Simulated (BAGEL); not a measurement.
**AlH3Cl− (SMILES [H][Al-]([H])([H])[Cl]): NEVPT2(14,11)/6-31G(d) (density fitting with cc-pvqz-jkfit, spherical functions)**

Aim: the vertical singlet–triplet gap of AlH3Cl− at NEVPT2(14,11)/6-31G* (density fitting with cc-pvqz-jkfit, spherical functions), from 2 runs. 

The calculation is run with BAGEL 1.2.2.

5 further runs of the same task are left out: 4 that didn't finish, 1 set aside as unsound or not needed. Runs told in other sessions of the task aren't counted.

## (1) The structure to begin with

The species is AlH3Cl− (5 atoms), meant as a singlet with charge -1. As SMILES, `[H][Al-]([H])([H])[Cl]`. The shape comes from GFN2-xTB, which is rough for such elements, and wasn't checked as a minimum.

Bond lengths: Al1–Cl2 2.096 Å, Al1–H3 1.609 Å, Al1–H4 1.608 Å, Al1–H5 1.609 Å. Angles: Cl2–Al1–H3 107.0°, Cl2–Al1–H4 107.2°, Cl2–Al1–H5 107.4°, H3–Al1–H4 111.6°, H3–Al1–H5 111.7°, H4–Al1–H5 111.8°.

## (2) The energy at NEVPT2(14,11)/6-31G(d) (density fitting with cc-pvqz-jkfit, spherical functions)

Input file input.json:

```json
{ "bagel": [

{
  "title": "molecule",
  "basis": "6-31gs.json",
  "df_basis": "cc-pvqz-jkfit",
  "angstrom": true,
  "geometry": [
    { "atom": "Al", "xyz": [      -0.002450,       0.000420,      -0.134210 ] },
    { "atom": "Cl", "xyz": [       0.013850,      -0.018360,       1.961810 ] },
    { "atom": "H", "xyz": [       1.532100,       0.011680,      -0.616990 ] },
    { "atom": "H", "xyz": [      -0.775390,       1.334390,      -0.590440 ] },
    { "atom": "H", "xyz": [      -0.768110,      -1.328130,      -0.620160 ] }
  ]
},

{
  "title": "hf",
  "charge": -1
},

{
  "title": "casscf",
  "nstate": 1,
  "nact": 11,
  "nclosed": 10,
  "charge": -1,
  "maxiter": 200,
  "natocc": true
},

{
  "title": "nevpt2",
  "nstate": 1,
  "nact": 11,
  "nclosed": 10,
  "charge": -1,
  "maxiter": 200,
  "natocc": true,
  "ncore": 10
},

{
  "title": "print",
  "file": "orbitals.molden",
  "orbitals": true
}

]}
```

The basis set 6-31G* is read from a file made from the Basis Set Exchange's data (not shown).

Launch:

```console
$ BAGEL_NUM_THREADS=1 BAGEL input.json > input.out
```

The program printed:

```text
* using 1 threads per process

  ===============================================================
  ===============================================================

  *** Geometry ***

  { "atom" : "Al", "xyz" : [     -0.004630,      0.000794,     -0.253620 ] },
  { "atom" : "Cl", "xyz" : [      0.026173,     -0.034695,      3.707284 ] },
  { "atom" : "H", "xyz" : [      2.895249,      0.022072,     -1.165942 ] },
  { "atom" : "H", "xyz" : [     -1.465275,      2.521632,     -1.115770 ] },
  { "atom" : "H", "xyz" : [     -1.451518,     -2.509802,     -1.171933 ] },

  Number of auxiliary basis functions:      449

  Since a DF basis is specified, we compute 2- and 3-index integrals:
    o Being stored without compression. Storage requirement is 0.006 GB

  Number of basis functions:       42
  Number of electrons      :       33

    * METHOD: MOLECULE                             0.16

  *** RHF ***

  === Nuclear Repulsion ===
    78.2294551535

      * DIIS with orbital gradients will be used.

  === RHF iteration (6-31gs.json) ===
      0       -703.17624477          0.00945320           0.02
      1       -703.21186578          0.00286247           0.02
      2       -703.21475724          0.00071149           0.02
      3       -703.21498330          0.00007889           0.02
      4       -703.21498557          0.00002303           0.02
      5       -703.21498573          0.00000642           0.02
      6       -703.21498575          0.00000081           0.02
      7       -703.21498575          0.00000010           0.02
      8       -703.21498575          0.00000003           0.02
      9       -703.21498575          0.00000001           0.02
    * SCF iteration converged.

    * Permanent dipole moment:
           (   -0.001226,     0.011412,    -0.936461) a.u.

    * METHOD: HF                                   0.31

  ---------------------------
      CASSCF calculation
  ---------------------------

    * nstate   :      1
    * nclosed  :     10
    * nact     :     11
    * nvirt    :     21
  === CASSCF iteration (6-31gs.json) ===

    * Using the second-order algorithm

      0  0      -703.21897259     5.93e-04      2.24

      1  0      -703.24126953     2.45e-03      2.31

      2  0      -703.25382194     5.53e-04      2.31

      3  0      -703.25980176     6.00e-04      2.35

      4  0      -703.26061838     1.96e-04      2.35

      5  0      -703.26069076     9.77e-05      2.35

      6  0      -703.26076474     9.39e-05      2.33

      7  0      -703.26106381     2.01e-04      2.31

      8  0      -703.26265279     4.90e-04      2.32

      9  0      -703.26383604     3.08e-04      2.23

     10  0      -703.26397379     8.96e-05      2.19

     11  0      -703.26398699     2.87e-05      2.20

     12  0      -703.26398855     9.64e-06      2.17

     13  0      -703.26398877     3.69e-06      2.14

     14  0      -703.26398880     1.63e-06      2.13

     15  0      -703.26398881     7.90e-07      2.10

     16  0      -703.26398881     3.99e-07      2.12

     17  0      -703.26398881     2.06e-07      2.13

     18  0      -703.26398881     1.07e-07      2.14

     19  0      -703.26398881     5.59e-08      2.11

     20  0      -703.26398881     2.92e-08      2.07

     21  0      -703.26398881     1.53e-08      2.08

     22  0      -703.26398881     8.06e-09      2.06

    * Second-order optimization converged. *

     guess   0:   closed 1111111....          open ...........

  === FCI iteration ===

      0  0      -703.21431980     8.38e-04      0.14
      1  0      -703.26224385     2.04e-04      0.14
      2  0      -703.26392933     4.08e-05      0.14
      3  0      -703.26398636     8.26e-06      0.14
      4  0      -703.26398870     1.70e-06      0.14
      5  0      -703.26398881     4.11e-07      0.14
      6  0      -703.26398881     8.52e-08      0.14
      7  0      -703.26398881     1.85e-08      0.14
      8  0      -703.26398881     4.47e-09      0.14
      9  0      -703.26398881     9.72e-10      0.14
     10  0      -703.26398881     2.18e-10      0.14
     11  0 *    -703.26398881     4.65e-11      0.13

     * ci vector, state   0, <S^2> = 0.0000
       2222222....    -0.9834786589
       222.222...2     0.0524767675

    * METHOD: CASSCF                              52.73

    * freezing 10 orbitals

  === DF-NEVPT2 calculation ===

    * Third and fourth order RDM ( 1, 1) evaluation
      will be done with 2 passes
    * 3-index integral transformation done
    * assembly done

      NEVPT2 correlation energy:   -0.1325688031      0.09

          (+0)      0.0000000000
          (+0)'     0.0000000000
          (+1)      0.0000000000
          (+1)'     0.0000000000
          (+2)      0.0000000000
          (-1)      0.0000000000
          (-1)'    -0.0376548502
          (-2)     -0.0949139529

      NEVPT2 total energy:       -703.3965576171

    * METHOD: NEVPT2                             616.18

    * METHOD: PRINT                                0.01

  ===============================================================
```

Wall time 11 min (1 thread of Arm Neoverse V1, shared host); peak memory 8.5 GiB.

## (3) The triplet

Input file nevpt2.json:

```json
{ "bagel": [

{
  "title": "molecule",
  "basis": "6-31gs.json",
  "df_basis": "cc-pvqz-jkfit",
  "angstrom": true,
  "geometry": [
    { "atom": "Al", "xyz": [   -0.002450,    0.000420,   -0.134210 ] },
    { "atom": "Cl", "xyz": [    0.013850,   -0.018360,    1.961810 ] },
    { "atom": "H", "xyz": [    1.532100,    0.011680,   -0.616990 ] },
    { "atom": "H", "xyz": [   -0.775390,    1.334390,   -0.590440 ] },
    { "atom": "H", "xyz": [   -0.768110,   -1.328130,   -0.620160 ] }
  ]
},
{ "title": "hf", "charge": -1 },
{ "title": "casscf", "nstate": 1, "nact": 11, "nclosed": 10, "charge": -1, "nspin": 2, "maxiter": 200, "natocc": true },
{
  "title": "nevpt2",
  "nstate": 1,
  "nact": 11,
  "nclosed": 10,
  "charge": -1,
  "nspin": 2,
  "maxiter": 200,
  "natocc": true,
  "ncore": 10
},
{ "title": "print", "file": "orbitals.molden", "orbitals": true }

]}
```

The basis set 6-31G* is read from a file made from the Basis Set Exchange's data (not shown).

Launch:

```console
$ BAGEL_NUM_THREADS=1 BAGEL nevpt2.json > nevpt2.out
```

The program printed:

```text
* using 1 threads per process

  ===============================================================
  ===============================================================

  *** Geometry ***

  { "atom" : "Al", "xyz" : [     -0.004630,      0.000794,     -0.253620 ] },
  { "atom" : "Cl", "xyz" : [      0.026173,     -0.034695,      3.707284 ] },
  { "atom" : "H", "xyz" : [      2.895249,      0.022072,     -1.165942 ] },
  { "atom" : "H", "xyz" : [     -1.465275,      2.521632,     -1.115770 ] },
  { "atom" : "H", "xyz" : [     -1.451518,     -2.509802,     -1.171933 ] },

  Number of auxiliary basis functions:      449

  Since a DF basis is specified, we compute 2- and 3-index integrals:
    o Being stored without compression. Storage requirement is 0.006 GB

  Number of basis functions:       42
  Number of electrons      :       33

    * METHOD: MOLECULE                             0.15

  *** RHF ***

  === Nuclear Repulsion ===
    78.2294551535

      * DIIS with orbital gradients will be used.

  === RHF iteration (6-31gs.json) ===
      0       -703.17624477          0.00945320           0.02
      1       -703.21186578          0.00286247           0.02
      2       -703.21475724          0.00071149           0.02
      3       -703.21498330          0.00007889           0.02
      4       -703.21498557          0.00002303           0.02
      5       -703.21498573          0.00000642           0.02
      6       -703.21498575          0.00000081           0.02
      7       -703.21498575          0.00000010           0.02
      8       -703.21498575          0.00000003           0.02
      9       -703.21498575          0.00000001           0.02
    * SCF iteration converged.

    * Permanent dipole moment:
           (   -0.001226,     0.011412,    -0.936461) a.u.

    * METHOD: HF                                   0.25

  ---------------------------
      CASSCF calculation
  ---------------------------

    * nstate   :      1
    * nclosed  :     10
    * nact     :     11
    * nvirt    :     21
  === CASSCF iteration (6-31gs.json) ===

    * Using the second-order algorithm

      0  0      -702.94856751     1.09e-02      2.31

      1  0      -702.97881979     2.75e-03      2.18

      2  0      -702.99801786     1.18e-03      2.37

      3  0      -703.00315740     4.80e-04      2.48

      4  0      -703.00361815     2.60e-04      2.30

[... 139 lines of this table left out ...]

     75  0      -703.00576981     1.16e-08      1.91

     76  0      -703.00576981     9.73e-09      1.90

    * Second-order optimization converged. *

     guess   0:   closed 111111.....          open ......11...

  === FCI iteration ===

      0  0      -702.95999440     8.69e-04      0.09
      1  0      -703.00311072     2.34e-04      0.09
      2  0      -703.00553404     6.94e-05      0.09
      3  0      -703.00574152     1.88e-05      0.09
      4  0      -703.00576533     8.62e-06      0.09
      5  0      -703.00576912     3.50e-06      0.09
      6  0      -703.00576972     1.31e-06      0.09
      7  0      -703.00576980     4.70e-07      0.09
      8  0      -703.00576981     1.62e-07      0.09
      9  0      -703.00576981     6.12e-08      0.09
[... 4 lines of this table left out ...]
     14  0      -703.00576981     1.41e-09      0.09
     15  0      -703.00576981     5.71e-10      0.09
     16  0      -703.00576981     1.92e-10      0.09
     17  0 *    -703.00576981     5.59e-11      0.09

     * ci vector, state   0, <S^2> = 2.0000
       222222aa...     0.9798221475
       22222.aa2..    -0.0635855694
       22222.2aa..    -0.0555980682
       222.22aa..2    -0.0545462523
       22222.aa.2.    -0.0542930639

    * METHOD: CASSCF                             151.88

    * freezing 10 orbitals

  === DF-NEVPT2 calculation ===

    * 3-index integral transformation done
    * assembly done

      NEVPT2 correlation energy:   -0.1416392058      0.08

          (+0)      0.0000000000
          (+0)'     0.0000000000
          (+1)      0.0000000000
          (+1)'     0.0000000000
          (+2)      0.0000000000
          (-1)      0.0000000000
          (-1)'    -0.0454011289
          (-2)     -0.0962380769

      NEVPT2 total energy:       -703.1474090159

    * METHOD: NEVPT2                             397.74

    * METHOD: PRINT                                0.01

  ===============================================================
```

Run time: 9.2 min. Hardware: 1 thread of Arm Neoverse V1, shared host; peak memory 9.6 GiB.

## (4) Outcome

At NEVPT2(14,11)/6-31G* (density fitting with cc-pvqz-jkfit, spherical functions), 10 core orbitals frozen:

```
                                        quantity          value
                           singlet: total energy  -703.39656 Eh
                           triplet: total energy  -703.14741 Eh
vertical energy of the triplet above the singlet       6.780 eV
```

At this shape the triplet lies 6.78 eV (156 kcal/mol) above the singlet. For an anion a state so high probably lies above electron detachment.
